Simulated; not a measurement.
Born–Oppenheimer molecular dynamics of CH$_{8}$Si (10 atoms, charge 0, multiplicity 1). It starts at the highest image of a converged band. Of that band: Neighbouring images differ by up to 2.4 eV, so the band resolves the path poorly. A vibrational analysis at the climbing image gives one clearly imaginary mode, 1622i cm⁻¹: a first-order saddle point.

All numbers below come from an electronic-structure code, RKS PBE-D4/6-31G*.

| Quantity | Value |
| --- | --- |
| ensemble | NVE (velocity Verlet) |
| time step | 0.5 fs |
| steps asked | 200 |
| starting velocities drawn for | 100 K |
| seed | 2462 |

Frames 5 fs apart, positions in Å.

Velocities at 30.0 fs (Å/ps):

```
Si -2.73 0.73 -17.83
C 2.25 -0.88 33.98
H 49.27 0.03 50.53
H 9.61 12.26 17.33
H -9.23 -3.00 12.97
H -43.31 -0.98 24.24
H 39.09 -33.54 -19.72
H 27.59 23.94 -42.77
H -1.75 -3.49 0.70
H -22.07 -5.16 48.62
```

```xyz
10
Properties=species:S:1:pos:R:3 time_fs=30.0 energy_less_start_eV=-2.000 T=2034
Si -0.311 0.075 -0.131
C -0.048 0.034 2.548
H -0.353 0.098 3.630
H 0.571 -0.877 2.409
H 0.509 0.898 2.194
H 0.880 -0.040 0.686
H -0.083 1.313 -1.026
H -0.113 -1.057 -1.105
H -1.818 0.062 0.248
H -0.908 -0.127 1.963
10
Properties=species:S:1:pos:R:3 time_fs=35.0 energy_less_start_eV=-2.441 T=2460
Si -0.327 0.078 -0.232
C -0.036 0.025 2.739
H -0.100 0.116 3.826
H 0.628 -0.816 2.522
H 0.453 0.924 2.319
H 0.726 -0.057 0.780
H 0.081 1.175 -1.098
H -0.015 -0.957 -1.303
H -1.730 0.051 0.236
H -1.059 -0.139 2.241
10
Properties=species:S:1:pos:R:3 time_fs=40.0 energy_less_start_eV=-2.799 T=2807
Si -0.335 0.075 -0.348
C -0.029 0.017 2.945
H 0.086 0.149 4.048
H 0.662 -0.797 2.646
H 0.340 0.962 2.529
H 0.626 -0.106 0.770
H 0.180 1.258 -1.171
H -0.023 -0.927 -1.420
H -1.683 0.062 0.219
H -1.045 -0.124 2.679
10
Properties=species:S:1:pos:R:3 time_fs=45.0 energy_less_start_eV=-3.076 T=3075
Si -0.332 0.073 -0.473
C -0.001 0.020 3.177
H 0.199 0.137 4.246
H 0.612 -0.778 2.761
H 0.216 1.000 2.708
H 0.556 -0.180 0.674
H 0.141 1.391 -1.136
H -0.130 -1.001 -1.489
H -1.755 0.104 0.165
H -1.131 -0.179 3.086
10
Properties=species:S:1:pos:R:3 time_fs=50.0 energy_less_start_eV=-3.153 T=3149
Si -0.330 0.075 -0.598
C 0.009 0.032 3.420
H 0.342 0.099 4.478
H 0.545 -0.773 2.864
H 0.102 0.980 2.871
H 0.557 -0.277 0.575
H -0.002 1.434 -1.031
H -0.287 -1.099 -1.563
H -1.702 0.163 -0.027
H -1.022 -0.248 3.452
10
Properties=species:S:1:pos:R:3 time_fs=55.0 energy_less_start_eV=-3.007 T=3008
Si -0.328 0.072 -0.717
C 0.022 0.039 3.663
H 0.530 0.089 4.636
H 0.489 -0.712 3.028
H 0.015 0.970 3.075
H 0.565 -0.361 0.416
H -0.089 1.530 -1.041
H -0.426 -1.086 -1.659
H -1.704 0.210 -0.227
H -1.043 -0.337 3.802
10
Properties=species:S:1:pos:R:3 time_fs=60.0 energy_less_start_eV=-3.051 T=3050
Si -0.330 0.069 -0.830
C 0.020 0.033 3.901
H 0.719 0.135 4.757
H 0.503 -0.690 3.196
H -0.065 0.996 3.366
H 0.573 -0.421 0.233
H -0.073 1.542 -1.177
H -0.490 -0.992 -1.863
H -1.811 0.220 -0.341
H -0.963 -0.332 4.164
10
Properties=species:S:1:pos:R:3 time_fs=65.0 energy_less_start_eV=-3.197 T=3191
Si -0.344 0.071 -0.939
C 0.035 0.026 4.126
H 0.813 0.192 4.887
H 0.465 -0.645 3.392
H -0.153 1.019 3.694
H 0.615 -0.479 0.091
H 0.028 1.415 -1.384
H -0.468 -0.853 -2.153
H -1.748 0.174 -0.431
H -0.916 -0.342 4.599
10
Properties=species:S:1:pos:R:3 time_fs=70.0 energy_less_start_eV=-3.127 T=3124
Si -0.363 0.068 -1.051
C 0.050 0.029 4.362
H 0.878 0.219 5.064
H 0.369 -0.652 3.531
H -0.262 1.020 3.969
H 0.626 -0.518 -0.079
H 0.195 1.367 -1.612
H -0.387 -0.669 -2.369
H -1.687 0.122 -0.454
H -0.775 -0.373 4.970
10
Properties=species:S:1:pos:R:3 time_fs=75.0 energy_less_start_eV=-2.974 T=2976
Si -0.372 0.067 -1.172
C 0.066 0.040 4.599
H 0.977 0.217 5.206
H 0.230 -0.618 3.750
H -0.369 0.968 4.219
H 0.615 -0.563 -0.268
H 0.302 1.342 -1.714
H -0.337 -0.569 -2.511
H -1.743 0.111 -0.433
H -0.640 -0.457 5.288
10
Properties=species:S:1:pos:R:3 time_fs=80.0 energy_less_start_eV=-3.124 T=3121
Si -0.380 0.070 -1.295
C 0.079 0.048 4.846
H 1.085 0.236 5.247
H 0.157 -0.621 3.955
H -0.463 0.956 4.505
H 0.626 -0.655 -0.423
H 0.285 1.333 -1.644
H -0.390 -0.620 -2.646
H -1.666 0.145 -0.539
H -0.552 -0.522 5.573
10
Properties=species:S:1:pos:R:3 time_fs=85.0 energy_less_start_eV=-3.175 T=3170
Si -0.379 0.068 -1.420
C 0.083 0.043 5.083
H 1.148 0.294 5.294
H 0.124 -0.590 4.190
H -0.493 0.943 4.862
H 0.589 -0.748 -0.592
H 0.231 1.455 -1.531
H -0.533 -0.699 -2.711
H -1.626 0.210 -0.689
H -0.411 -0.516 5.870
```

Of the whole run (100 fs, mean temperature of the second half 3068 K): The conserved energy stayed within 0.076 meV per atom of its start (net change -0.0015 meV per atom), so the integration is sound. The system heated up, since it started high on the potential surface and ran downhill. A run of 0.1 ps of so small a system gives no equilibrium averages. The orbitals stay closed-shell, which can raise the energy where a bond breaks towards radicals; this wasn't checked here.

Run time: 4.5 min on 1 thread of Arm Neoverse V1, on a shared host, peak memory 0.097 GiB.
